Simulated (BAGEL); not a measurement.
**[P5]− (SMILES p1pp[p-]p1): levels of theory compared**

We compute a comparison of 5 runs (HF/3-21G, B3LYP/6-31G*, B3LYP/def2-SVP, PBE0/def2-SVP, RI-MP2/def2-SVP) of [P5]−. 

The calculation is run with BAGEL 1.2.2.

8 further runs of the same task are left out: 7 that didn't finish, 1 set aside as unsound or not needed.

## 1. The structure to begin with

[P5]−: 5 atoms, total charge -1, spin state singlet. As SMILES, `p1pp[p-]p1`. Geometry: relaxed at GFN2-xTB.

Bond lengths: P1–P2 2.093 Å, P2–P3 2.093 Å, P3–P4 2.093 Å, P1–P5 2.093 Å, P4–P5 2.093 Å. Angles: P1–P2–P3 108.0°, P2–P1–P5 108.0°, P2–P3–P4 108.0°, P3–P4–P5 108.0°, P1–P5–P4 108.0°.

## 2. A single-point energy at HF/3-21G (density fitting with qzvpp-jkfit) (run 1)

input.json reads:

```json
{ "bagel": [

{
  "title": "molecule",
  "basis": "3-21g",
  "df_basis": "qzvpp-jkfit",
  "angstrom": true,
  "geometry": [
    { "atom": "P", "xyz": [       0.045680,       1.452700,       1.028120 ] },
    { "atom": "P", "xyz": [      -1.232390,      -0.186900,       1.271250 ] },
    { "atom": "P", "xyz": [      -0.807520,      -1.567790,      -0.242790 ] },
    { "atom": "P", "xyz": [       0.733620,      -0.782510,      -1.420750 ] },
    { "atom": "P", "xyz": [       1.260610,       1.084500,      -0.635830 ] }
  ]
},

{
  "title": "hf",
  "charge": -1
},

{
  "title": "print",
  "file": "orbitals.molden",
  "orbitals": true
}

]}
```

Started as:

```
$ BAGEL_NUM_THREADS=1 BAGEL input.json > input.out
```

Standard output:

```text
* using 1 threads per process

  ===============================================================
  ===============================================================

  *** Geometry ***

  { "atom" : "P", "xyz" : [      0.086323,      2.745205,      1.942865 ] },
  { "atom" : "P", "xyz" : [     -2.328880,     -0.353190,      2.402314 ] },
  { "atom" : "P", "xyz" : [     -1.525992,     -2.962694,     -0.458807 ] },
  { "atom" : "P", "xyz" : [      1.386341,     -1.478730,     -2.684828 ] },
  { "atom" : "P", "xyz" : [      2.382208,      2.049408,     -1.201545 ] },

  Number of auxiliary basis functions:      640

  Since a DF basis is specified, we compute 2- and 3-index integrals:
    o Being stored without compression. Storage requirement is 0.022 GB

  Number of basis functions:       65
  Number of electrons      :       75

    * METHOD: MOLECULE                             0.28

  *** RHF ***

  === Nuclear Repulsion ===
   460.2629754037

      * DIIS with orbital gradients will be used.

  === RHF iteration (3-21g) ===
      0      -1695.04201902          0.00288958           0.10
      1      -1695.05962950          0.00086346           0.10
      2      -1695.06155584          0.00017433           0.10
      3      -1695.06164500          0.00003495           0.10
      4      -1695.06164849          0.00000416           0.11
      5      -1695.06164853          0.00000068           0.10
      6      -1695.06164853          0.00000040           0.10
      7      -1695.06164853          0.00000014           0.10
      8      -1695.06164853          0.00000002           0.10
      9      -1695.06164853          0.00000001           0.10
    * SCF iteration converged.

    * Permanent dipole moment:
           (    0.000005,    -0.000025,    -0.000025) a.u.

    * METHOD: HF                                   1.16

    * METHOD: PRINT                                0.01

  ===============================================================
```

Wall time 1.7 s (1 thread of Arm Neoverse V2, shared host); peak memory 0.13 GiB.

## 3. The energy at B3LYP/6-31G(d) (density fitting with qzvpp-jkfit, spherical functions) (run 2)

dft.json reads:

```json
{ "bagel" : [

{
  "title" : "molecule",
  "basis" : "6-31gs.json",
  "df_basis" : "qzvpp-jkfit",
  "angstrom" : true,
  "geometry" : [
    { "atom" : "P", "xyz" : [    0.045680,    1.452700,    1.028120 ] },
    { "atom" : "P", "xyz" : [   -1.232390,   -0.186900,    1.271250 ] },
    { "atom" : "P", "xyz" : [   -0.807520,   -1.567790,   -0.242790 ] },
    { "atom" : "P", "xyz" : [    0.733620,   -0.782510,   -1.420750 ] },
    { "atom" : "P", "xyz" : [    1.260610,    1.084500,   -0.635830 ] }
  ]
},
{
  "title" : "ks",
  "xc_func" : "b3lyp",
  "charge" : -1
},
{
  "title" : "print",
  "file" : "orbitals.molden",
  "orbitals" : true
}

]}
```

The basis set 6-31G* is read from a file made from the Basis Set Exchange's data (not shown).

Started as:

```
$ BAGEL_NUM_THREADS=1 BAGEL dft.json > dft.out
```

Standard output:

```text
* using 1 threads per process

  ===============================================================
  ===============================================================

  *** Geometry ***

  { "atom" : "P", "xyz" : [      0.086323,      2.745205,      1.942865 ] },
  { "atom" : "P", "xyz" : [     -2.328880,     -0.353190,      2.402314 ] },
  { "atom" : "P", "xyz" : [     -1.525992,     -2.962694,     -0.458807 ] },
  { "atom" : "P", "xyz" : [      1.386341,     -1.478730,     -2.684828 ] },
  { "atom" : "P", "xyz" : [      2.382208,      2.049408,     -1.201545 ] },

  Number of auxiliary basis functions:      640

  Since a DF basis is specified, we compute 2- and 3-index integrals:
    o Being stored without compression. Storage requirement is 0.041 GB

  Number of basis functions:       90
  Number of electrons      :       75

    * METHOD: MOLECULE                             0.40

  *** Kohn-Sham DFT ***

    * Removing 9825 points whose weight is below 1.00e-10
    * Grid points: 64705

  === Nuclear Repulsion ===
   460.2629754037

       - DIIS with orbital gradients will be used.

  === KS iteration (b3lyp / 6-31gs.json) ===
      0      -1680.72948668          0.12816779           0.38
      1      -1690.59207087          0.07422871           0.37
      2      -1693.38712178          0.10058396           0.36
      3      -1705.46353312          0.03579777           0.35
      4      -1704.58455490          0.04337001           0.41
      5      -1706.72657709          0.01181828           0.35
      6      -1706.79570410          0.00809360           0.35
      7      -1706.85539735          0.00387300           0.35
      8      -1706.87358215          0.00114560           0.36
      9      -1706.87482263          0.00054463           0.36
     10      -1706.87519583          0.00004028           0.35
     11      -1706.87519718          0.00002662           0.35
     12      -1706.87519779          0.00001081           0.35
     13      -1706.87519777          0.00001131           0.36
     14      -1706.87519789          0.00000546           0.36
     15      -1706.87519793          0.00000038           0.35
     16      -1706.87519793          0.00000019           0.35
     17      -1706.87519793          0.00000008           0.35
     18      -1706.87519793          0.00000004           0.35
     19      -1706.87519793          0.00000002           0.35
     20      -1706.87519793          0.00000001           0.35
    * SCF iteration converged.

    * Permanent dipole moment:
           (   -0.000003,     0.000027,     0.000020) a.u.

    * METHOD: KS                                   7.79

    * METHOD: PRINT                                0.02

  ===============================================================
```

Run time: 8.7 s. Hardware: 1 thread of Arm Neoverse V2, shared host; peak memory 0.35 GiB.

Runs 3 to 4 aren't shown in full; the table further down has their settings and results.

## 4. A single-point energy at RI-MP2/def2-SVP (density fitting with qzvpp-jkfit) (run 5)

mp2.json reads:

```json
{ "bagel" : [

{
  "title" : "molecule",
  "basis" : "svp",
  "df_basis" : "qzvpp-jkfit",
  "angstrom" : true,
  "geometry" : [
    { "atom" : "P", "xyz" : [    0.045680,    1.452700,    1.028120 ] },
    { "atom" : "P", "xyz" : [   -1.232390,   -0.186900,    1.271250 ] },
    { "atom" : "P", "xyz" : [   -0.807520,   -1.567790,   -0.242790 ] },
    { "atom" : "P", "xyz" : [    0.733620,   -0.782510,   -1.420750 ] },
    { "atom" : "P", "xyz" : [    1.260610,    1.084500,   -0.635830 ] }
  ]
},
{
  "title" : "hf",
  "charge" : -1
},
{
  "title" : "mp2",
  "charge" : -1,
  "ncore" : 25
}

]}
```

Started as:

```
$ BAGEL_NUM_THREADS=1 BAGEL mp2.json > mp2.out
```

Standard output:

```text
* using 1 threads per process

  ===============================================================
  ===============================================================

  *** Geometry ***

  { "atom" : "P", "xyz" : [      0.086323,      2.745205,      1.942865 ] },
  { "atom" : "P", "xyz" : [     -2.328880,     -0.353190,      2.402314 ] },
  { "atom" : "P", "xyz" : [     -1.525992,     -2.962694,     -0.458807 ] },
  { "atom" : "P", "xyz" : [      1.386341,     -1.478730,     -2.684828 ] },
  { "atom" : "P", "xyz" : [      2.382208,      2.049408,     -1.201545 ] },

  Number of auxiliary basis functions:      640

  Since a DF basis is specified, we compute 2- and 3-index integrals:
    o Being stored without compression. Storage requirement is 0.041 GB

  Number of basis functions:       90
  Number of electrons      :       75

    * METHOD: MOLECULE                             0.33

  *** RHF ***

  === Nuclear Repulsion ===
   460.2629754037

      * DIIS with orbital gradients will be used.

  === RHF iteration (svp) ===
      0      -1703.19535270          0.00406897           0.15
      1      -1703.22495451          0.00149346           0.14
      2      -1703.23016559          0.00034497           0.16
      3      -1703.23032240          0.00008112           0.14
      4      -1703.23033215          0.00001680           0.14
      5      -1703.23033272          0.00000322           0.14
      6      -1703.23033276          0.00000068           0.14
      7      -1703.23033276          0.00000036           0.14
      8      -1703.23033276          0.00000012           0.14
      9      -1703.23033276          0.00000002           0.14
     10      -1703.23033276          0.00000001           0.14
    * SCF iteration converged.

    * Permanent dipole moment:
           (   -0.000000,     0.000001,     0.000001) a.u.

    * METHOD: HF                                   1.80

  *** RHF ***

  === Nuclear Repulsion ===
   460.2629754037

      * DIIS with orbital gradients will be used.

  === RHF iteration (svp) ===
      0      -1703.23033276          0.00000000           0.14
    * SCF iteration converged.

    * Permanent dipole moment:
           (   -0.000000,     0.000002,     0.000002) a.u.

  === DF-MP2 calculation ===

    * freezing 25 orbitals
    * 3-index integral transformation done
    * assembly done

      MP2 correlation energy:   -0.5796041850      0.04

      MP2 total energy:       -1703.8099369419

    * METHOD: MP2                                  0.33

  ===============================================================
```

It took 2.7 s on 1 thread of Arm Neoverse V2, shared host; peak memory 0.18 GiB.

## 5. All runs side by side

| run | level | frozen core orbitals | energy (Eh) | HOMO energy (eV) | LUMO energy (eV) | HOMO–LUMO gap (eV) | wall time |
| --- | --- | --- | --- | --- | --- | --- | --- |
| 1 | HF/3-21G (density fitting with qzvpp-jkfit) | – | -1695.061649 | -4.50 | 4.90 | 9.40 | 1.7 s |
| 2 | B3LYP/6-31G* (density fitting with qzvpp-jkfit, spherical functions) | – | -1706.875198 | -2.11 | 2.34 | 4.45 | 8.7 s |
| 3 | B3LYP/def2-SVP (density fitting with qzvpp-jkfit) | – | -1706.435080 | -1.85 | 2.65 | 4.50 | 8.4 s |
| 4 | PBE0/def2-SVP (density fitting with qzvpp-jkfit) | – | -1705.726405 | -2.23 | 2.61 | 4.84 | 8.7 s |
| 5 | RI-MP2/def2-SVP (density fitting with qzvpp-jkfit) | 25 | -1703.809937 | – | – | – | 2.7 s |

## 6. Results

```
                                           quantity           value
                                run 5: total energy  -1703.80994 Eh
run 5: correlation energy (25 core orbitals frozen)      -579.6 mEh
```

**Reading.** Over runs 1, 2, 3, 4 the HOMO–LUMO gap runs from 4.45 eV (B3LYP/6-31G*) to 9.40 eV (HF/3-21G). The two ends differ in method and basis. The empty levels of an anion lie above zero and hang on the basis. Totals of different functionals can't be ranked against each other. All runs together took 30 s, the longest 8.7 s.
